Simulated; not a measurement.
The input, for the program:

```yaml
crystal:
  periodic: [false, false, false]
  atoms:
    - {symbol: C, position_ang: [0.000000, 0.000000, 0.568010]}
    - {symbol: Li, position_ang: [0.000000, 0.000000, -1.341005]}
    - {symbol: H, position_ang: [0.000000, 0.876160, 1.233065]}
    - {symbol: H, position_ang: [0.000000, -0.876160, 1.233065]}
basis:
  gaussian: {orbitals: 6-31G}
magnetization: {spin_polarized: false, initial_magnetization: 1}
correlation: {method: ccsd_t, electrons: outside_noble_gas}
output: {forces: true}
```

```sh
$ dft run in.yaml --threads 1 --pin off --events-out ev --progress --plain --max-ram 2393MiB
```

Output:

```
317 factors; integrals over basis functions are off by at most 2.7e-4 eV
mean field evaluation 1: about -1261.0182 eV, gradient 1.8e1 eV
mean field evaluation 2: about -1261.0321 eV, gradient 1.8e1 eV
mean field evaluation 4: about -1261.8826 eV, gradient 6.8e0 eV
mean field evaluation 8: about -1262.0821 eV, gradient 4.8e-2 eV
mean field evaluation 16: about -1262.0096 eV, gradient 2.4e0 eV
mean field evaluation 32: about -1259.8255 eV, gradient 1.8e-3 eV
mean field evaluation 64: about -1257.6087 eV, gradient 6.9e-3 eV
mean field -1262.08151388 eV, -46.3806401655 hartree, gradient 4.6e-6 eV, S^2 0.750000; 2 other end points of the search recorded, 0 dependent functions left out
mean field evaluation 96: about -1262.1363 eV, gradient 2.8e-4 eV
determinant -1262.08151388 eV, -46.3806401655 hartree, with singles and doubles -1264.74025558 eV, -46.4783471210 hartree
determinant -1259.82554165 eV, -46.2977347154 hartree, with singles and doubles -1262.18155082 eV, -46.3843164553 hartree
determinant -1259.21629052 eV, -46.2753451491 hartree, with singles and doubles -1262.04926327 eV, -46.3794549775 hartree
2 core orbitals not correlated: weight in the atoms' cores, before any rotation towards them, 1.000 or more for the frozen orbitals, at most 0.000 for the correlated occupied ones
reference -1262.08151388 eV, -46.3806401655 hartree; 4, 3 occupied and 16, 17 virtual orbitals, 317 factors
second order -2.17143269 eV of doubles, -0.02761205 eV of singles
cycle   1  -2.65929290 eV  change   -5.5e-4 eV  update   1.2e-3
cycle   2  -2.65964245 eV  change   -3.5e-4 eV  update   9.3e-4
cycle   3  -2.65986751 eV  change   -2.3e-4 eV  update   5.7e-4
cycle   4  -2.65983572 eV  change    3.2e-5 eV  update   2.2e-4
cycle   5  -2.65998806 eV  change   -1.5e-4 eV  update   9.2e-5
cycle   6  -2.66008610 eV  change   -9.8e-5 eV  update   4.3e-5
cycle   7  -2.66005813 eV  change    2.8e-5 eV  update   1.8e-5
cycle   8  -2.66004349 eV  change    1.5e-5 eV  update   5.9e-6
cycle   9  -2.66004254 eV  change    9.5e-7 eV  update   2.0e-6
cycle  10  -2.66004269 eV  change   -1.4e-7 eV  update   7.5e-7
perturbative correction -0.04753556 eV, -0.0017468996 hartree
the calculation of the forces begins
Total energy: -1264.78909212 eV, -46.4801418307 hartree
Atom 0 at     0.000000     0.000000     0.568010 Å, force    -0.000000     0.000000     0.305198 eV/Å
Atom 1 at     0.000000     0.000000    -1.341005 Å, force     0.000000    -0.000000    -0.512927 eV/Å
Atom 2 at     0.000000     0.876160     1.233065 Å, force     0.000000     0.482448     0.103864 eV/Å
Atom 3 at     0.000000    -0.876160     1.233065 Å, force     0.000000    -0.482448     0.103864 eV/Å
Dipole moment:     0.000000     0.000000    -0.984693 e Å
```

Forces (eV/Å):
```
C    0.000  0.000  0.305
Li   0.000  0.000 -0.513
H    0.000  0.482  0.104
H    0.000 -0.482  0.104
```

For the same geometry and basis full CI lies 13.2 meV lower.

Ran on 1 thread of Arm Neoverse V2, shared host: 0.54 s wall, 0.08 GiB peak host memory.
